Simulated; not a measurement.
Input (PBE0/STO-3G):

Input:
```yaml
crystal:
  periodic: [false, false, false]
  atoms:
    - {symbol: Si, position_ang: [0.00013137, 0.09379286, -0.00506959]}
    - {symbol: H, position_ang: [-1.28673356, -0.65435788, 0.04272540]}
    - {symbol: H, position_ang: [1.28489441, -0.65874222, 0.02824883]}
basis:
  gaussian:
    orbitals: STO-3G
hamiltonian:
  xc: {name: PBE0}
total_charge: 1
magnetization: {spin_polarized: true, initial_magnetization: 1}
```

End of the output:

```
integrals: 0.00 GiB planned
115 factors; integrals over basis functions are off by at most 1.3e-5 eV
mean field: 0.05 GiB planned
mean field evaluation 1: about -7805.2882 eV, gradient 6.4e0 eV
mean field evaluation 2: about -7805.6018 eV, gradient 3.1e0 eV
mean field evaluation 4: about -7805.6849 eV, gradient 1.7e-1 eV
mean field evaluation 8: about -7805.6733 eV, gradient 5.1e-4 eV
mean field -7805.67325719 eV, -286.8532013264 hartree, gradient 4.1e-5 eV, S^2 0.750465; 0 other end points of the search recorded, 0 dependent functions left out
reference -7805.67326802 eV, -286.8532017245 hartree; 8, 7 occupied and 3, 4 virtual orbitals, 115 factors
Total energy: -7805.67326802 eV, -286.8532017245 hartree
```
